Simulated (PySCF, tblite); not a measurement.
# C₃H₈O₂: changes of charge, part 3 of 3

tblite 0.8.0 and PySCF 2.14.0. Atoms count from 0. The steps go on from the part before.

### 17 Single point (C₃H₈O₂): B3LYP-D3(BJ)/6-31G

Geometry: PBE0-D3(BJ)/def2-SVP.

What the job is given:

```
{"job": {"kind": "sp", "xc": "B3LYP", "basis": "6-31G", "d3": "d3bj", "grid": 1, "scf": {"guess": "huckel"}}, "charge": 0, "multiplicity": 1}
C      1.880148     0.124069     0.476548
O      0.494802     0.122921     0.625148
C     -0.199062    -0.419009    -0.465608
C     -1.668906    -0.178308    -0.206653
O     -1.927800     1.183172    -0.034217
H      2.284810    -0.901619     0.369373
H      2.317906     0.577667     1.376785
H      2.201386     0.710544    -0.406792
H      0.104988     0.088798    -1.404001
H      0.013896    -1.501769    -0.581188
H     -2.260358    -0.537673    -1.063678
H     -1.974012    -0.774021     0.678511
H     -1.258002     1.491738     0.590015
```

The program printed:

```text
final grid: 45680 points
cycle   1  E = -265.3383348644  dE =  1.466e+00  |g| = 4.319e+00  |ddm| = 6.179e+00
cycle   2  E = -261.2401589772  dE =  4.098e+00  |g| = 4.610e+00  |ddm| = 8.820e+00
cycle   3  E = -269.1385438490  dE = -7.898e+00  |g| = 1.227e+00  |ddm| = 7.431e+00
cycle   4  E = -269.3708230088  dE = -2.323e-01  |g| = 6.670e-01  |ddm| = 1.980e+00
cycle   5  E = -269.4698648721  dE = -9.904e-02  |g| = 1.713e-01  |ddm| = 6.118e-01
cycle   6  E = -269.4741018328  dE = -4.237e-03  |g| = 8.643e-02  |ddm| = 1.847e-01
cycle   7  E = -269.4755724082  dE = -1.471e-03  |g| = 1.779e-02  |ddm| = 9.028e-02
cycle   8  E = -269.4756530308  dE = -8.062e-05  |g| = 3.404e-03  |ddm| = 2.885e-02
cycle   9  E = -269.4756555489  dE = -2.518e-06  |g| = 1.446e-03  |ddm| = 4.648e-03
cycle  10  E = -269.4756560729  dE = -5.240e-07  |g| = 1.127e-04  |ddm| = 1.844e-03
cycle  11  E = -269.4756560766  dE = -3.707e-09  |g| = 7.255e-06  |ddm| = 1.987e-04
converged SCF energy = -269.4756560766
```

Wall time 1.2 s (1 thread of Arm Neoverse V1, shared host).

### 18 Single point (C3H8O2+ (doublet)): B3LYP-D3(BJ)/6-31G

Geometry: PBE0-D3(BJ)/def2-SVP, that of another charge or spin state.

Settings changed since step 17:

```diff
@@ -1,2 +1,2 @@
-{"job": {"kind": "sp", "xc": "B3LYP", "basis": "6-31G", "d3": "d3bj", "grid": 1, "scf": {"guess": "huckel"}}, "charge": 0, "multiplicity": 1}
+{"job": {"kind": "sp", "xc": "B3LYP", "basis": "6-31G", "d3": "d3bj", "grid": 1, "scf": {"guess": "huckel"}}, "charge": 1, "multiplicity": 2}
 C      1.880148     0.124069     0.476548
```

The program printed:

```text
final grid: 45680 points
cycle   1  E = -261.0156144606  dE =  4.829e+00  |g| = 3.792e+00  |ddm| = 5.134e+00
cycle   2  E = -256.3856469786  dE =  4.630e+00  |g| = 3.903e+00  |ddm| = 7.050e+00
cycle   3  E = -268.5512481019  dE = -1.217e+01  |g| = 1.058e+00  |ddm| = 5.634e+00
cycle   4  E = -268.5653027811  dE = -1.405e-02  |g| = 1.126e+00  |ddm| = 1.945e+00
cycle   5  E = -268.9587599404  dE = -3.935e-01  |g| = 5.686e-01  |ddm| = 1.305e+00
cycle   6  E = -269.0120456730  dE = -5.329e-02  |g| = 4.461e-01  |ddm| = 1.137e+00
cycle   7  E = -269.0428539701  dE = -3.081e-02  |g| = 3.485e-01  |ddm| = 1.105e+00
cycle   8  E = -269.0549010435  dE = -1.205e-02  |g| = 3.238e-01  |ddm| = 1.067e+00
cycle   9  E = -269.1061461010  dE = -5.125e-02  |g| = 1.628e-01  |ddm| = 4.130e-01
cycle  10  E = -269.1200531029  dE = -1.391e-02  |g| = 4.911e-02  |ddm| = 1.916e-01
cycle  11  E = -269.1213583495  dE = -1.305e-03  |g| = 1.941e-02  |ddm| = 6.943e-02
cycle  12  E = -269.1214484057  dE = -9.006e-05  |g| = 1.531e-02  |ddm| = 1.289e-02
cycle  13  E = -269.1215161220  dE = -6.772e-05  |g| = 1.017e-02  |ddm| = 9.578e-03
cycle  14  E = -269.1215247511  dE = -8.629e-06  |g| = 9.349e-03  |ddm| = 4.863e-03
cycle  15  E = -269.1215213672  dE =  3.384e-06  |g| = 9.697e-03  |ddm| = 1.431e-03
cycle  16  E = -269.1215231070  dE = -1.740e-06  |g| = 9.499e-03  |ddm| = 2.076e-03
cycle  17  E = -269.1215335686  dE = -1.046e-05  |g| = 8.266e-03  |ddm| = 1.516e-03
cycle  18  E = -269.1215504104  dE = -1.684e-05  |g| = 5.572e-03  |ddm| = 3.810e-03
cycle  19  E = -269.1215654307  dE = -1.502e-05  |g| = 3.598e-04  |ddm| = 6.530e-03
cycle  20  E = -269.1215657423  dE = -3.116e-07  |g| = 5.385e-04  |ddm| = 2.608e-03
cycle  21  E = -269.1215658888  dE = -1.465e-07  |g| = 3.798e-05  |ddm| = 7.206e-04
cycle  22  E = -269.1215658895  dE = -7.210e-10  |g| = 2.444e-05  |ddm| = 5.342e-05
converged SCF energy = -269.1215658895
```

It took 3.6 s on 1 thread of Arm Neoverse V1, shared host.

### 19 Single point (C₃H₈O₂): B3LYP-D3(BJ)/6-31G

Geometry: PBE0-D3(BJ)/def2-SVP, that of another charge or spin state.

What the job is given:

```
{"job": {"kind": "sp", "xc": "B3LYP", "basis": "6-31G", "d3": "d3bj", "grid": 1, "scf": {"guess": "huckel"}}, "charge": 0, "multiplicity": 1}
C      1.829705    -0.133776     0.469607
O      0.890856     0.470932    -0.406783
C     -0.122046    -0.227671    -0.908638
C     -1.497263    -0.062341     0.090947
O     -2.018404     1.157792     0.001375
H      1.705858    -1.225605     0.503258
H      1.709135     0.316727     1.468327
H      2.829528     0.134898     0.095157
H     -0.478215     0.217642    -1.848490
H      0.028542    -1.320507    -0.932231
H     -2.154399    -0.800814    -0.393776
H     -1.139252    -0.372017     1.086919
H     -1.663976     1.773310     0.662456
```

The program printed:

```text
final grid: 45680 points
cycle   1  E = -266.1011422423  dE =  8.517e-01  |g| = 3.811e+00  |ddm| = 5.405e+00
cycle   2  E = -263.0126485577  dE =  3.088e+00  |g| = 4.216e+00  |ddm| = 8.653e+00
cycle   3  E = -269.1298680890  dE = -6.117e+00  |g| = 1.117e+00  |ddm| = 7.837e+00
cycle   4  E = -269.3317652338  dE = -2.019e-01  |g| = 7.255e-01  |ddm| = 2.212e+00
cycle   5  E = -269.4348022221  dE = -1.030e-01  |g| = 1.332e-01  |ddm| = 6.328e-01
cycle   6  E = -269.4376881920  dE = -2.886e-03  |g| = 6.913e-02  |ddm| = 1.891e-01
cycle   7  E = -269.4387675270  dE = -1.079e-03  |g| = 1.093e-02  |ddm| = 7.901e-02
cycle   8  E = -269.4388030138  dE = -3.549e-05  |g| = 3.514e-03  |ddm| = 1.879e-02
cycle   9  E = -269.4388050740  dE = -2.060e-06  |g| = 1.243e-03  |ddm| = 4.403e-03
cycle  10  E = -269.4388054913  dE = -4.173e-07  |g| = 1.162e-04  |ddm| = 1.604e-03
cycle  11  E = -269.4388054952  dE = -3.856e-09  |g| = 3.511e-05  |ddm| = 1.961e-04
converged SCF energy = -269.4388054952
```

Wall time 1.2 s (1 thread of Arm Neoverse V1, shared host).

### 20 Single point (C3H8O2+ (doublet), C[O+]CCO): B3LYP-D3(BJ)/6-31G

Geometry: PBE0-D3(BJ)/def2-SVP.

Settings changed since step 19:

```diff
@@ -1,2 +1,2 @@
-{"job": {"kind": "sp", "xc": "B3LYP", "basis": "6-31G", "d3": "d3bj", "grid": 1, "scf": {"guess": "huckel"}}, "charge": 0, "multiplicity": 1}
+{"job": {"kind": "sp", "xc": "B3LYP", "basis": "6-31G", "d3": "d3bj", "grid": 1, "scf": {"guess": "huckel"}}, "charge": 1, "multiplicity": 2}
 C      1.829705    -0.133776     0.469607
```

The program printed:

```text
final grid: 45680 points
cycle   1  E = -263.4980757650  dE =  2.640e+00  |g| = 3.328e+00  |ddm| = 4.302e+00
cycle   2  E = -259.6543035202  dE =  3.844e+00  |g| = 3.503e+00  |ddm| = 6.176e+00
cycle   3  E = -268.5970741202  dE = -8.943e+00  |g| = 1.014e+00  |ddm| = 5.245e+00
cycle   4  E = -268.6337635107  dE = -3.669e-02  |g| = 1.090e+00  |ddm| = 1.761e+00
cycle   5  E = -269.1203328889  dE = -4.866e-01  |g| = 2.042e-01  |ddm| = 9.739e-01
cycle   6  E = -269.1296634966  dE = -9.331e-03  |g| = 1.702e-01  |ddm| = 3.658e-01
cycle   7  E = -269.1432434858  dE = -1.358e-02  |g| = 1.653e-02  |ddm| = 1.660e-01
cycle   8  E = -269.1433895750  dE = -1.461e-04  |g| = 7.858e-03  |ddm| = 2.102e-02
cycle   9  E = -269.1434126049  dE = -2.303e-05  |g| = 4.105e-03  |ddm| = 6.635e-03
cycle  10  E = -269.1434208755  dE = -8.271e-06  |g| = 1.785e-03  |ddm| = 4.760e-03
cycle  11  E = -269.1434224239  dE = -1.548e-06  |g| = 1.721e-04  |ddm| = 2.313e-03
cycle  12  E = -269.1434224396  dE = -1.569e-08  |g| = 1.000e-04  |ddm| = 2.597e-04
cycle  13  E = -269.1434224448  dE = -5.195e-09  |g| = 5.078e-05  |ddm| = 1.179e-04
converged SCF energy = -269.1434224448
```

Run time: 2.4 s. Hardware: 1 thread of Arm Neoverse V1, shared host.

### 21 Single point (C₃H₈O₂): B3LYP-D3(BJ)/6-31G in tetrahydrofuran

Geometry: PBE0-D3(BJ)/def2-SVP.

What the job is given:

```
{"job": {"kind": "sp", "xc": "B3LYP", "basis": "6-31G", "d3": "d3bj", "grid": 1, "solvent": "tetrahydrofuran", "scf": {"guess": "huckel"}}, "charge": 0, "multiplicity": 1}
C      1.880148     0.124069     0.476548
O      0.494802     0.122921     0.625148
C     -0.199062    -0.419009    -0.465608
C     -1.668906    -0.178308    -0.206653
O     -1.927800     1.183172    -0.034217
H      2.284810    -0.901619     0.369373
H      2.317906     0.577667     1.376785
H      2.201386     0.710544    -0.406792
H      0.104988     0.088798    -1.404001
H      0.013896    -1.501769    -0.581188
H     -2.260358    -0.537673    -1.063678
H     -1.974012    -0.774021     0.678511
H     -1.258002     1.491738     0.590015
```

The program printed:

```text
final grid: 45680 points
cycle   1  E = -265.8683024619  dE =  9.576e-01  |g| = 4.018e+00  |ddm| = 5.806e+00
cycle   2  E = -262.3270260281  dE =  3.541e+00  |g| = 4.397e+00  |ddm| = 8.492e+00
cycle   3  E = -269.2550157342  dE = -6.928e+00  |g| = 1.023e+00  |ddm| = 7.185e+00
cycle   4  E = -269.4037253727  dE = -1.487e-01  |g| = 5.973e-01  |ddm| = 1.356e+00
cycle   5  E = -269.4808827658  dE = -7.716e-02  |g| = 1.210e-01  |ddm| = 4.848e-01
cycle   6  E = -269.4829940185  dE = -2.111e-03  |g| = 6.583e-02  |ddm| = 1.389e-01
cycle   7  E = -269.4838535212  dE = -8.595e-04  |g| = 6.833e-03  |ddm| = 6.072e-02
cycle   8  E = -269.4838640888  dE = -1.057e-05  |g| = 2.496e-03  |ddm| = 1.038e-02
cycle   9  E = -269.4838656321  dE = -1.543e-06  |g| = 3.517e-04  |ddm| = 2.638e-03
cycle  10  E = -269.4838656597  dE = -2.761e-08  |g| = 2.763e-05  |ddm| = 4.838e-04
cycle  11  E = -269.4838656599  dE = -1.937e-10  |g| = 8.456e-06  |ddm| = 4.961e-05
converged SCF energy = -269.4838656599
```

Wall time 1.7 s (1 thread of Arm Neoverse V1, shared host); peak memory 0.46 GiB.

### 22 Single point (C₃H₈O₂+ (doublet), C[O+]CCO): B3LYP-D3(BJ)/6-31G in tetrahydrofuran

Geometry: PBE0-D3(BJ)/def2-SVP.

What the job is given:

```
{"job": {"kind": "sp", "xc": "B3LYP", "basis": "6-31G", "d3": "d3bj", "grid": 1, "solvent": "tetrahydrofuran", "scf": {"guess": "huckel"}}, "charge": 1, "multiplicity": 2}
C      1.829705    -0.133776     0.469607
O      0.890856     0.470932    -0.406783
C     -0.122046    -0.227671    -0.908638
C     -1.497263    -0.062341     0.090947
O     -2.018404     1.157792     0.001375
H      1.705858    -1.225605     0.503258
H      1.709135     0.316727     1.468327
H      2.829528     0.134898     0.095157
H     -0.478215     0.217642    -1.848490
H      0.028542    -1.320507    -0.932231
H     -2.154399    -0.800814    -0.393776
H     -1.139252    -0.372017     1.086919
H     -1.663976     1.773310     0.662456
```

The program printed:

```text
final grid: 45680 points
cycle   1  E = -263.8903046568  dE =  2.375e+00  |g| = 3.249e+00  |ddm| = 4.192e+00
cycle   2  E = -260.7903945031  dE =  3.100e+00  |g| = 3.416e+00  |ddm| = 5.947e+00
cycle   3  E = -268.8870250649  dE = -8.097e+00  |g| = 8.411e-01  |ddm| = 4.971e+00
cycle   4  E = -268.8470979354  dE =  3.993e-02  |g| = 9.797e-01  |ddm| = 1.401e+00
cycle   5  E = -269.2184294882  dE = -3.713e-01  |g| = 1.586e-01  |ddm| = 7.883e-01
cycle   6  E = -269.2249962784  dE = -6.567e-03  |g| = 1.270e-01  |ddm| = 2.553e-01
cycle   7  E = -269.2318766306  dE = -6.880e-03  |g| = 1.891e-02  |ddm| = 1.072e-01
cycle   8  E = -269.2320294068  dE = -1.528e-04  |g| = 8.311e-03  |ddm| = 1.910e-02
cycle   9  E = -269.2320551091  dE = -2.570e-05  |g| = 4.074e-03  |ddm| = 6.407e-03
cycle  10  E = -269.2320636712  dE = -8.562e-06  |g| = 8.825e-04  |ddm| = 5.985e-03
cycle  11  E = -269.2320640571  dE = -3.858e-07  |g| = 1.565e-04  |ddm| = 1.135e-03
cycle  12  E = -269.2320640743  dE = -1.721e-08  |g| = 1.587e-04  |ddm| = 3.544e-04
cycle  13  E = -269.2320640885  dE = -1.428e-08  |g| = 1.906e-05  |ddm| = 2.161e-04
cycle  14  E = -269.2320640888  dE = -2.645e-10  |g| = 3.815e-06  |ddm| = 3.105e-05
converged SCF energy = -269.2320640888
```

Wall time 3 s (1 thread of Arm Neoverse V1, shared host); peak memory 0.48 GiB.

### 23 Changes of charge: B3LYP-D3(BJ)/6-31G

This step combines the energies above: geometries from PBE0-D3(BJ)/def2-SVP, zero-point and thermal terms from PBE0-D3(BJ)/def2-SVP.

What the job is given:

```
{"job": {"kind": "rx", "dirs": [1], "geom": {"xc": "PBE0", "basis": "def2-SVP", "d3": "d3bj", "grid": 1}, "hess": 1, "level": {"xc": "B3LYP", "basis": "6-31G", "d3": "d3bj", "grid": 1, "scf": {"guess": "huckel"}, "solvents": ["tetrahydrofuran"]}}, "charge": 0, "multiplicity": 1}
C      1.880148     0.124069     0.476548
O      0.494802     0.122921     0.625148
C     -0.199062    -0.419009    -0.465608
C     -1.668906    -0.178308    -0.206653
O     -1.927800     1.183172    -0.034217
H      2.284810    -0.901619     0.369373
H      2.317906     0.577667     1.376785
H      2.201386     0.710544    -0.406792
H      0.104988     0.088798    -1.404001
H      0.013896    -1.501769    -0.581188
H     -2.260358    -0.537673    -1.063678
H     -1.974012    -0.774021     0.678511
H     -1.258002     1.491738     0.590015
```

Output (the driver's rows laid out field by field):

```text
ionisation and electron attachment, B3LYP-D3(BJ)/6-31G // PBE0-D3(BJ)/def2-SVP

row 1
  change                  oxidation
  charge                  1
  multiplicity            2
  vertical_ev             9.6353
  vertical_s2             0.754
  formula                 C3H8O2
  smiles                  C[O+]CCO
  kept                    yes
  pieces                  1
  point_group             C1
  adiabatic_electronic_ev 9.0405
  adiabatic_ev            8.9844
  free_energy_ev          8.9494
  s2                      0.753
  bonds_moved             2 3 1.512 1.708; 1 2 1.402 1.329; 3 4 1.397 1.33; 0 1 1.393 1.42
  spin_on                 1 O 0.377; 4 O 0.252; 3 C 0.156; 2 C 0.117
  charge_moved            1 O 0.228; 4 O 0.208; 8 H 0.109; 7 H 0.1
  vertical_back_ev        8.0378
  relaxation_parent_ev    1.0028
  relaxation_ion_ev       0.5947
  reorganisation_ev       1.5975
  solution                solvent tetrahydrofuran, absolute_potential_v 6.7608, solvation_parent_kj -21.55, solvation_ion_kj -232.73
```

Run time: 13 s. Hardware: 1 thread of Arm Neoverse V1, shared host; peak memory 0.48 GiB.

Energy taken up on oxidation, or given off on reduction (eV; adiabatic with zero-point energy):

```csv
change,product,vertical,adiabatic,free energy,reorganisation,⟨S²⟩
oxidation (multiplicity 2),C[O+]CCO,9.64,8.98,8.95,1.60,0.75
```

On oxidation to multiplicity 2 charge changes most on O1 (+0.23 e), O4 (+0.21 e), H8 (+0.11 e); the spin sits on O1 (0.38), O4 (0.25), C3 (0.16); the bond C2–C3 goes from 1.512 to 1.708 Å; the absolute potential is 6.76 V in tetrahydrofuran.

### 24 Results

This closing draws on all 3 parts.

```
                                     quantity                                 value
    strongest single infrared mode (GFN2-xTB)                  434 cm⁻¹, 183 km/mol
                 zero-point energy (GFN2-xTB)                         68.8 kcal/mol
                                  point group                                    C1
         rotational constants (main isotopes)                 12.82, 2.85, 2.54 GHz
ionisation energy (wB97X-D3(BJ)/ma-def2-TZVP)  vertical 10.32 eV, adiabatic 9.35 eV
       ionisation energy (B3LYP-D3(BJ)/6-31G)   vertical 9.64 eV, adiabatic 8.98 eV
```

**Reading.** No mode is imaginary among the 33: a minimum at this level. The strongest single mode, at 434 cm⁻¹, moves mainly H12. GFN2-xTB is a fitted tight-binding method: band positions and strengths are rough. Its intensities can rank the bands wrongly. The optimisation took 5 steps and gained 0.034 eV; among the close pairs (by a distance rule), C2–C3 changed most, from 1.528 to 1.512 Å (PBE0/def2-SVP). At wB97X-D3(BJ)/ma-def2-TZVP, relaxation with the zero-point term after oxidation moves the energy taken up from 10.32 eV (vertical) to 9.35 eV (adiabatic, with zero-point energy).
